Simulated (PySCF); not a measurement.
Isomers of C8H6N2.

All values: CAM-B3LYP/def2-SVPD (PySCF) at GFN2-xTB geometries, gas phase, one conformer each. Core orbitals are frozen in the response; Δα² is half the sum of the squared differences of the principal polarisabilities.

Task: Rank by HOMO energy, highest first.
A. `N#C[C@@]12CC=C[C@]1(C#N)C2`
B. phthalazine, `c1ccc2cnncc2c1`
C. `[CH2:1]=[N:2][c:3]1[cH:4][cH:5][c:6]([C:7]#[N:8])[cH:9][cH:10]1` with C1–N2–C3–C4 55°
D. `[CH2:1]=[CH:2][c:3]1[cH:4][c:5]([C:6]#[N:7])[cH:8][cH:9][n:10]1` with C1–C2–C3–C4 180°

Result: B (-8.06 eV), C (-8.26 eV), D (-8.61 eV), A (-9.32 eV).

Task: Rank by HOMO–LUMO gap, lowest first.
A. `[CH2:1]=[N:2][c:3]1[cH:4][cH:5][c:6]([C:7]#[N:8])[cH:9][cH:10]1` with C1–N2–C3–C4 55°
B. `N#C[C@@]12CC=C[C@]1(C#N)C2`
C. `[CH:1]#[C:2][c:3]1[cH:4][n:5][n:6][cH:7][c:8]1[CH:9]=[CH2:10]` with C7–C8–C9–C10 -13°
D. phthalazine, `c1ccc2cnncc2c1`
E. 1,8-naphthyridine, `C1=CN=C2N=CC=CC2=C1`

Result: C (6.92 eV), D (7.16 eV), A (7.38 eV), E (7.71 eV), B (9.46 eV).

Task: Rank by dipole moment, highest first.
A. `[CH:1]#[C:2][c:3]1[cH:4][n:5][n:6][cH:7][c:8]1[CH:9]=[CH2:10]` with C7–C8–C9–C10 -13°
B. `C1C[C@]2(C[C@@]2(C#N)C=1)C#N`
C. phthalazine (`C1=CC=C2C=NN=CC2=C1`)
D. `c1cnc2ncccc2c1` (1,8-naphthyridine)
E. `[CH2:1]=[CH:2][c:3]1[cH:4][c:5]([C:6]#[N:7])[cH:8][cH:9][n:10]1` with C1–C2–C3–C4 180°
F. `[CH2:1]=[N:2][c:3]1[cH:4][cH:5][c:6]([C:7]#[N:8])[cH:9][cH:10]1` with C1–N2–C3–C4 55°

Result: B (6.74 D), F (5.51 D), C (5.24 D), A (4.60 D), D (4.31 D), E (2.73 D).

All values together:

```json
{"SMILES": "N#C[C@@]12CC=C[C@]1(C#N)C2", "μ (D)": "6.74", "HOMO (eV)": "-9.32", "LUMO (eV)": "0.14", "α (Å³)": "13.44", "Δα (Å³)": "4.19"}
{"SMILES": "c1ccc2cnncc2c1", "μ (D)": "5.24", "HOMO (eV)": "-8.06", "LUMO (eV)": "-0.90", "α (Å³)": "15.08", "Δα (Å³)": "10.98"}
{"SMILES": "c1cnc2ncccc2c1", "μ (D)": "4.31", "HOMO (eV)": "-8.68", "LUMO (eV)": "-0.97", "α (Å³)": "15.37", "Δα (Å³)": "12.42"}
{"SMILES": "C#Cc1cnncc1C=C", "μ (D)": "4.60", "HOMO (eV)": "-8.20", "LUMO (eV)": "-1.28", "α (Å³)": "16.10", "Δα (Å³)": "11.31"}
{"SMILES": "C=Nc1ccc(C#N)cc1", "μ (D)": "5.51", "HOMO (eV)": "-8.26", "LUMO (eV)": "-0.88", "α (Å³)": "16.14", "Δα (Å³)": "14.55"}
{"SMILES": "C=Cc1cc(C#N)ccn1", "μ (D)": "2.73", "HOMO (eV)": "-8.61", "LUMO (eV)": "-1.30", "α (Å³)": "15.91", "Δα (Å³)": "13.33"}
```

Conformers: `[CH:1]#[C:2][c:3]1[cH:4][n:5][n:6][cH:7][c:8]1[CH:9]=[CH2:10]` with C7–C8–C9–C10 -13°; `[CH2:1]=[N:2][c:3]1[cH:4][cH:5][c:6]([C:7]#[N:8])[cH:9][cH:10]1` with C1–N2–C3–C4 55°; `[CH2:1]=[CH:2][c:3]1[cH:4][c:5]([C:6]#[N:7])[cH:8][cH:9][n:10]1` with C1–C2–C3–C4 180°.

Timing: 6 timed runs behind this (TDDFT CAM-B3LYP/def2-SVPD; inputs of 16 atoms) took 54 to 81 s of wall time each (median 67 s), on one thread of Arm Neoverse V1 (where recorded). Some hosts were shared with other jobs.
